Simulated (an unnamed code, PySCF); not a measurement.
System: sum formula AlOF2H, net charge 0, singlet state. SMILES: [F][Al]([OH])[F]
Structure (B3LYP-D3(BJ)/def2-TZVP (unnamed code) minimum search):
```
Al
F 1 1.6384
F 1 1.6432 2 118.54
O 1 1.6783 2 118.97 3 -180.00
H 4 0.9581 1 124.21 2 180.00
```


Quantity: enthalpy of formation at 298 K (from the atomisation energy, B3LYP-D3(BJ)/def2-TZVP harmonic zero-point and thermal terms from PySCF, and the atoms' enthalpies of formation in the G2/97 table; no spin-orbit terms, and no core term in the frozen-core levels), in eV. Correlated levels leave the core frozen unless marked. UHF or UKS for open shells. Spin-orbit coupling is left out. No relativistic terms. The coupled-cluster limit lacks core correlation, which all-electron functionals hold. Basis-set limits of correlation are two-point, X^-3; Hartree-Fock from the larger set. [CCSD(T)-MP2]/basis is that difference in the basis named.

```
level                            program  enthalpy of formation at 298 K (eV)
------------------------  --------------  -----------------------------------
r2SCAN-D3(BJ)/def2-TZVPD  unnamed + dftd3                               -11.66
r2SCANh-D4/def2-TZVPD    unnamed + dftd4                               -11.38
HSE06/def2-TZVPD                 unnamed                               -11.06
CAM-B3LYP/def2-TZVPD             unnamed                               -11.59
MP2/STO-3G                       unnamed                                -5.95
```

Q: What does RI-MP2/CBS(aug-cc-pV(T+d)Z,aug-cc-pV(Q+d)Z)+[CCSD(T)-MP2]/aug-cc-pV(T+d)Z (unnamed code) give?

A: -11.98 eV
